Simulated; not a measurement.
Input file for the program: R-PBE/def2-TZVPPD on Cl2H2 (a complex), monomers drawn apart or pushed together. Files ending in .json are basis or fitting sets from the Basis Set Exchange.

Input:
```yaml
crystal:
  periodic: [false, false, false]
  atoms:
    - {symbol: Cl, position_ang: [-0.16304302, 0.37938654, -0.10163354]}
    - {symbol: H, position_ang: [0.96354067, -0.22873307, -0.19614664]}
    - {symbol: Cl, position_ang: [0.34506958, 0.15185747, 3.35369859]}
    - {symbol: H, position_ang: [-0.02798022, 0.33719019, 2.13483899]}
basis:
  gaussian:
    orbitals: def2-TZVPPD.json
hamiltonian:
  xc: {name: PBE}
scf: {lower_state_search: off}
```

Program output:

```
WARN dft: RAYON_NUM_THREADS=1 ignored (pool sized by the plan → 1); use --threads N
Functional definition: PBE
these checks for a lower state are left out or cut short: stability, starts, cluster_reference, orbital_swaps, neighbouring_geometries, increment
integrals: 0.05 GiB planned
766 factors; their error is unknown
mean field: 0.34 GiB planned
mean field evaluation 1: about -25068.1617 eV, gradient 1.6e1 eV
mean field evaluation 2: about -25068.1074 eV, gradient 1.9e1 eV
mean field evaluation 4: about -25068.8003 eV, gradient 3.9e-1 eV
mean field evaluation 8: about -25068.7865 eV, gradient 4.3e-2 eV
mean field evaluation 16: about -25068.7865 eV, gradient 1.5e-6 eV
mean field -25068.78647087 eV, -921.2609105708 hartree, gradient 1.5e-6 eV, S^2 0.000000; 0 other end points of the search recorded, 0 dependent functions left out
reference -25068.78653541 eV, -921.2609129426 hartree; 18, 18 occupied and 118, 118 virtual orbitals, 766 factors
Total energy: -25068.78653541 eV, -921.2609129426 hartree
Checks for a lower state left out: stability, starts, cluster_reference, orbital_swaps, neighbouring_geometries, increment
```

The calculation finished and met its thresholds.

Cost: around 1.2 core-seconds (rough).
